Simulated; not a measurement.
The input, for the program:

```yaml
crystal:
  periodic: [false, false, false]
  atoms:
    - {symbol: B, position_ang: [0.570446, 0.000000, 0.820344]}
    - {symbol: Be, position_ang: [-0.699582, 0.000000, -0.779162]}
    - {symbol: H, position_ang: [0.136582, 0.000000, -1.832249]}
basis:
  gaussian: {orbitals: STO-3G}
magnetization: {spin_polarized: true, initial_magnetization: 0}
hamiltonian: {xc: {name: B3LYP}}
correlation: {method: ccsdt_q_b, electrons: outside_noble_gas}
```

```sh
$ dft run in.yaml --threads 1 --pin off --events-out ev --progress --plain --max-ram 2393MiB
```

The program prints:

```
166 factors; integrals over basis functions are off by at most 2.4e-7 eV
mean field evaluation 1: about -1070.0395 eV, gradient 1.3e1 eV
mean field evaluation 2: about -1070.0159 eV, gradient 1.3e1 eV
mean field evaluation 4: about -1071.8443 eV, gradient 7.5e0 eV
mean field evaluation 8: about -1072.6519 eV, gradient 5.0e-2 eV
mean field evaluation 16: about -1072.7316 eV, gradient 5.1e-1 eV
mean field evaluation 32: about -1072.7701 eV, gradient 2.1e-1 eV
mean field evaluation 64: about -1072.7782 eV, gradient 6.6e-1 eV
mean field evaluation 96: about -1072.8340 eV, gradient 7.6e-8 eV
mean field -1072.83396026 eV, -39.4259208464 hartree, gradient 7.6e-8 eV, S^2 0.588967; 9 other end points of the search recorded, 0 dependent functions left out
2 core orbitals not correlated: weight in the atoms' cores, before any rotation towards them, 1.000 or more for the frozen orbitals, at most 0.000 for the correlated occupied ones
reference -1064.82001591 eV, -39.1314138236 hartree; 3, 3 occupied and 6, 6 virtual orbitals, 166 factors
second order -1.27138460 eV of doubles, -0.10481850 eV of singles
cycle   1  -1.79924592 eV  change   -4.5e-1 eV  update   7.8e-2
cycle   2  -2.16160627 eV  change   -3.6e-1 eV  update   4.4e-2
...
cycle  25  -2.40462039 eV  change    2.7e-5 eV  update   2.3e-5
cycle  26  -2.40458670 eV  change    3.4e-5 eV  update   1.9e-5
cycle  27  -2.40453555 eV  change    5.1e-5 eV  update   1.5e-5
cycle  28  -2.40450915 eV  change    2.6e-5 eV  update   8.0e-6
cycle  29  -2.40451012 eV  change   -9.7e-7 eV  update   3.7e-6
cycle  30  -2.40451519 eV  change   -5.1e-6 eV  update   2.3e-6
cycle  31  -2.40451519 eV  change    2.6e-9 eV  update   1.1e-6
cycle  32  -2.40451326 eV  change    1.9e-6 eV  update   8.1e-7
cycle  33  -2.40451269 eV  change    5.7e-7 eV  update   5.9e-7
cycle  34  -2.40451245 eV  change    2.4e-7 eV  update   4.1e-7
perturbative correction -0.00832757 eV, -0.0003060326 hartree
WARN: these amplitudes may be one of several solutions (largest doubles amplitude 0.24, level shift 0.41 eV)
Total energy: -1067.23285593 eV, -39.2200840589 hartree
```

The T1 diagnostic is 0.141.

Ran on 1 thread of Arm Neoverse V1, shared host: 3.2 s wall, 0.14 GiB peak host memory.
